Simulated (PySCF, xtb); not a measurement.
C5H5N. Atoms are numbered in the order given.

```xyz
11

C      0.0000     0.0000     1.3848
C      0.0000    -1.1985     0.6718
C      0.0000    -1.1410    -0.7240
N      0.0000     0.0000    -1.4146
C      0.0000     1.1410    -0.7240
C      0.0000     1.1985     0.6718
H      0.0000     0.0000     2.4789
H      0.0000    -2.1642     1.1839
H      0.0000    -2.0667    -1.3130
H      0.0000     2.0667    -1.3130
H      0.0000     2.1642     1.1839
```

Geometry optimised at ωB97X-D3(BJ)/def2-SVP.

These are C-PCM-PBE0/def2-SVP in PySCF values and carry that method's errors.

The values are the electrostatic part of the solvation free energy, E(continuum) − E(gas) at the gas-phase geometry, in a cavity of scaled van der Waals radii (PySCF's table); cavitation and dispersion terms are not included. In vacuum the orbital gap is 6.55 eV. The dipole moment in vacuum is 2.17 D.

```json
[
 {"solvent": "water", "ε": "78.36", "ΔG(elec) (kcal/mol)": "-4.4", "dipole (D)": "2.96", "gap (eV)": "6.74"},
 {"solvent": "diethylether", "ε": "4.24", "ΔG(elec) (kcal/mol)": "?", "dipole (D)": "?", "gap (eV)": "?"},
 {"solvent": "toluene", "ε": "2.37", "ΔG(elec) (kcal/mol)": "-2.4", "dipole (D)": "2.57", "gap (eV)": "6.65"}
]
```

Q: Complete the blanks. (The exact figures need the calculation; the answer reports its results.)

A: 
- diethylether, ΔG(elec) (kcal/mol): -3.3
- diethylether, dipole (D): 2.73
- diethylether, gap (eV): 6.69

For comparison, GFN2-xTB/ALPB(water) (xtb, at the GFN2-xTB geometry, all terms of that model) gives -2.5 kcal/mol.
